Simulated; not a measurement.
Process, species as SMILES: NB(N)O [diaminoborinic acid] + 3 [H][H] (H2) -> B (BH3) + 2 N (NH3) + O (H2O)

Wanted: energy of full hydrogenation (electronic), in kcal/mol. Terms: dispersion terms only where a functional's name holds one; LANL2DZ all-electron up to Ne; frozen cores in correlated levels; non-relativistic; no spin-orbit coupling. CBS marks a two-point X^-3 extrapolation of the correlation energy; Hartree-Fock from the larger set. First-principles rows: single points at B3LYP-D3(BJ) geometries.

```tsv
species	coefficient	E at B3LYP/LANL2DZ, Eh	E at B3LYP/def2-TZVPD, Eh
NB(N)O	-1	-212.71297	-212.82970
[H][H] (H2)	-3	-1.17442	-1.17969
B (BH3)	+1	-26.60397	-26.62388
N (NH3)	+2	-56.54485	-56.58780
O (H2O)	+1	-76.41319	-76.46681
```

Coupled cluster is a level with limits of its own, used here on species with T1 under 0.025 (0.045 for open shells) and stable references: CCSD(T)/CBS(aug-cc-pVTZ,aug-cc-pVQZ). Value to compare with, CCSD(T)/CBS(aug-cc-pVTZ,aug-cc-pVQZ): 66.2 kcal/mol. 1 Eh = 627.5095 kcal/mol.

**Question.** Work the quantity out at each level, and compare with CCSD(T)/CBS(aug-cc-pVTZ,aug-cc-pVQZ).

**Answer.** 
- B3LYP/LANL2DZ: the sum of coefficient times E is 0.12937 Eh, or 81.18 kcal/mol. Result: 81.2 kcal/mol. Its difference against CCSD(T)/CBS(aug-cc-pVTZ,aug-cc-pVQZ) is 15.0 kcal/mol.
- B3LYP/def2-TZVPD: the sum of coefficient times E is 0.10248 Eh, or 64.31 kcal/mol. Result: 64.3 kcal/mol. Its difference against CCSD(T)/CBS(aug-cc-pVTZ,aug-cc-pVQZ) is -1.9 kcal/mol.
